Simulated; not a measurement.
`OCC#CF` + NH₃ → `NC#CF` + CH₃OH at 500 K and 1 bar (substitution at a C–C bond).

Isolated molecules relaxed with PBE0-D4/def2-TZVP; ΔE leaves out vibrations. CCSD(T)/CBS adds triple-zeta CCSD(T) − MP2 to the extrapolated MP2 energy (def2 sets, frozen cores). This one scheme is used for every species. Each species was taken in one conformer, which may not be the lowest.

```
 species  CCSD(T)/CBS energy (Eh)  H − E (kJ/mol)  S (J/(mol·K))
`OCC#CF`               -290.80921           179.8          356.6
     NH₃                -56.50880           108.2          211.8
 `NC#CF`               -231.67987           129.9          318.0
   CH₃OH               -115.61712           157.0          265.4
```

H − E and S are ideal-gas, rigid-rotor, harmonic terms from PBE0-D4/def2-TZVP, for one conformer and one mirror image of each species. 1 Eh = 2625.50 kJ/mol, R = 8.31446 J/(mol·K).

Task: By hand: ΔE, ΔH, ΔS and ΔG.

Result: ΔE = (-231.67987) + (-115.61712) − (-290.80921) − (-56.50880) = 0.02102 Eh = 55.2 kJ/mol. Δ(H − E) = 129.9 + 157.0 − 179.8 − 108.2 = -1.1, so ΔH = 54.1 kJ/mol. ΔS = 318.0 + 265.4 − 356.6 − 211.8 = 15.0 J/(mol·K). ΔG = 54.1 − 500 × (15.0)/1000 = 46.6 kJ/mol.

Task: By hand: the equilibrium constant, and the temperature at which ΔG would vanish if ΔH and ΔS stayed fixed.

Result: log₁₀ K = −ΔG/(RT ln 10) = -4.9. ΔG = 0 at ΔH/ΔS = 3607 K, far beyond where these terms or the molecules hold.

ΔH outweighs TΔS. A doubt of 5 kJ/mol in ΔE shifts log₁₀ K by 0.5 here. Other conformers and mirror images would add mixing entropy, several J/(mol·K) or more a flexible species. These are equilibria of isolated gas molecules and say nothing of rates. Largest T1 diagnostic: 0.013 (customary marks: 0.02 for closed shells, 0.045 for open ones).

Wall times of runs on species here (4 to 8 atoms): PBE0-D4/def2-TZVP relaxation (4 runs), 2.4 to 24 s each; PBE0-D4/def2-TZVP vibrational analysis (4 runs), 7.5 s to 1.8 min each. They ran on 2 threads of various AMD EPYC, Arm Neoverse and Intel Xeon processors (where recorded). Some hosts were shared, so the times are rough. The program was a development build.
